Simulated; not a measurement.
**A rate constant, worked out**

An elementary step of C3H9N, singlet (C₃H₉N (CC(C)N) → C₃H₆ (C=CC) + NH₃; N–C, C–H broken or loosened, N–H formed or tightened). The start structure is the reactant molecule, and the electronic barrier above it is 3.175 eV by CCSD(T) at an estimated basis limit (MP2 extrapolated from triple and quadruple zeta, plus CCSD(T) − MP2 in triple zeta). Program: an electronic-structure code. Basis: def2-TZVPP and def2-QZVPP. Cores are frozen in the correlated methods. Extrapolation: Hartree–Fock as exp(−7.88 √X), correlation as X^−2.97. Harmonic wavenumbers at PBE0-D4/def2-TZVP, in cm⁻¹:

Start: 220, 266, 283, 361, 406, 472, 832, 843, 927, 964, 1005, 1046, 1164, 1210, 1268, 1372, 1379, 1407, 1415, 1476, 1481, 1487, 1500, 1654, 2942, 3041, 3045, 3113, 3116, 3126, 3132, 3519, 3602.

Saddle: 864i, 136, 249, 357, 374, 401, 563, 781, 787, 881, 942, 953, 1033, 1101, 1150, 1217, 1280, 1364, 1402, 1459, 1482, 1488, 1512, 1601, 2264, 3018, 3042, 3095, 3111, 3141, 3163, 3399, 3549.

(1) Work out the transition-state-theory rate constant at 500 K from these numbers alone (harmonic vibrations; rotation, path degeneracy and anharmonicity left out), and the Wigner tunnelling factor. Use 1 cm⁻¹ = 1.2398 × 10⁻⁴ eV and k_B = 8.617 × 10⁻⁵ eV/K.

The T1 diagnostic stays at or below 0.013.

Answers

(1) Zero-point energies, half the sums: start 53074/2 cm⁻¹ = 3.2902 eV; saddle, real modes only, 50295/2 cm⁻¹ = 3.1179 eV.
Barrier with zero-point energy: 3.175 + 3.1179 − 3.2902 = 3.0027 eV.
k_BT = 0.04309 eV, so the barrier is 69.69 k_BT.
Vibrational partition functions from the zero-point level, ln q = −Σ ln(1 − exp(−hν/k_BT)): start 3.739, saddle 3.992.
k = (k_BT/h) exp(ln q‡ − ln q) exp(−E0/k_BT), with log₁₀(k_BT/h in s⁻¹) = 13.02: log₁₀ k = 13.02 + (0.253 − 69.69)/2.3026 = -17.14, so k ≈ 7 × 10^(-18) s⁻¹.
Wigner factor: 1 + (hν‡/k_BT)²/24 = 1 + (2.49)²/24 = 1.26. A change of 1 kcal/mol (0.043 eV) in the barrier would change k by a factor of 2.7 at this temperature.

For scale, one of the runs: CCSD(T)/def2-TZVPP, 250 basis functions, launched by `dft run in.yaml --threads 4 --pin off --events-out ev --progress --plain --max-ram 9574MiB`. Hardware: 4 CPU threads of an Arm Neoverse V2, shared host. Wall time 89 s; peak host memory 5.6 GiB.
